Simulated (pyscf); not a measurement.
`[O]=[C]1[CH]=[CH]1` → `[CH]#[C][CH]=[O]`, a rearrangement (singlet surface; C–C, C–H broken, C–H formed). PySCF, gas phase, ωB97X-D3(BJ)/def2-SVP geometries. MP2 and CC: frozen core, UHF for open shells. ΔMP2 is the change of the MP2 total energy from the triple- to the quadruple-zeta basis. Energies in eV from the reactant's lowest minimum found.

Small-basis levels: PySCF, no dispersion term, spherical d functions. 

Problem. Quick HF/STO-3G single points give ΔE‡ = 3.99 eV and ΔE = -0.65 eV. What does CCSD(T)/def2-TZVPP + ΔMP2(QZVPP) give, and how far is the quick result from it?

Solution. CCSD(T)/def2-TZVPP + ΔMP2(QZVPP) gives ΔE‡ = 2.69 eV and ΔE = -0.28 eV. HF/STO-3G lies 1.30 eV over it in the barrier and 0.37 eV under it in the reaction energy, so on this step it does not hold to within 0.13 eV. CCSD(T)/def2-TZVPP + ΔMP2(QZVPP) has limits of its own. This is the saddle that the search found; another between the same sides may lie lower. The CCSD(T) − MP2 part came from the unnamed code, without density fitting, on the same reference.
